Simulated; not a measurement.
Spin states of hydrogen cyanide, started from a rough parent molecule geometry. Each multiplicity (1, 3) was relaxed separately from this start (or a copy with other small noise):

```xyz
3

C      0.0065    -0.0081     0.0372
N      1.0934     0.0228    -0.0141
H     -1.0999    -0.0147    -0.0231
```

Charge 0. Energies are electronic, without zero-point terms. Runs at multiplicity 5 are not shown (unconverged, doubtful or too high), so this orders the listed states alone. The multiplicity alone is fixed; the spatial state is the one that the search reached.

Problem. Give the order of the spin states from CAM-B3LYP/def2-TZVP (unrestricted).

Solution. Singlet < triplet. The singlet lies lowest; the triplet follows 108.5 kcal/mol above it.

```json
[
 {"state": "singlet", "ΔE (kcal/mol)": "0.0", "<S²>": "0.00", "point group": "C∞v", "bonding": "same bonds", "Hessian": "minimum"},
 {"state": "triplet", "ΔE (kcal/mol)": "108.5", "<S²>": "2.00", "point group": "Cs", "bonding": "same bonds", "Hessian": "minimum"}
]
```

- singlet: Distances (Å): C1–N2 1.141, C1–H3 1.067; angles (°): N2–C1–H3 180.0.
- triplet: Distances (Å): C1–N2 1.273, C1–H3 1.107; angles (°): N2–C1–H3 121.4.
